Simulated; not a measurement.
fcc Rh, treated with PBE (PAW).

Numerical settings: plane-wave cutoff 500 eV, 24×24×1 k mesh (along the axes of the cell as run), Fermi–Dirac smearing 0.1 eV, scalar-relativistic PAW data made under PBE.

Task: Predict the surface energy of the (111) face and work function of the (111) face.

Result: 
* **surface energy of the (111) face**: 2.05 J/m²
* **work function of the (111) face**: 5.13 eV

The slab of 6 atoms is relaxed and unreconstructed.

Static lattice: no zero-point or thermal effects.
